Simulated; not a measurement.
## HgO (Pnma, No. 62)

These are r²SCAN (PAW) values and carry that method's errors.

Settings: plane-wave cutoff 560 eV, 6×6×10 k mesh (along the axes of the cell as run), Fermi–Dirac smearing 0.01 eV, scalar-relativistic PAW data made under PBE.

Cell (relaxed at this level):

HgO has the orthorhombic space group Pnma (No. 62), Pearson symbol oP8. Lattice parameters: a = 6.6456 Å, b = 5.6243 Å, c = 3.5850 Å, α = β = γ = 90.00°. Hg on 4c has 2 O at 2.029–2.033 Å (linear). O on 4c sees 2 Hg at 2.029–2.033 Å (bent). (Neighbours: up to the widest gap in distance over summed covalent radii, below 1.35, at either atom; cation-cation and far metal-metal contacts left out.)

* **band gap**: 1.61 eV
* **smallest direct gap on the k points sampled**: 1.96 eV
* **direct gap at Γ**: 2.33 eV

Note: the cell has widely spaced layers and the level no dispersion term, so their spacing and the moduli can rest on weak binding.

Spin–orbit coupling is not included.

Computed values are for the static lattice.

It cost about 4 core-minutes (a rough figure) of CPU time.
